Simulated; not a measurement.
## hcp Ru

Computed with PBE (PAW).

Settings: plane-wave cutoff 500 eV, 20×20×1 k mesh (along the axes of the cell as run), Fermi–Dirac smearing 0.1 eV, scalar-relativistic PAW data made under PBE.

Cell: relaxed at this level.

```
Property                                Value
----------------------------------  ---------
surface energy of the (10-11) face  3.50 J/m²
work function of the (10-11) face     4.14 eV
```

The slab of 12 atoms is relaxed and unreconstructed.

Computed values are for the static lattice.

The program is a first-principles code.
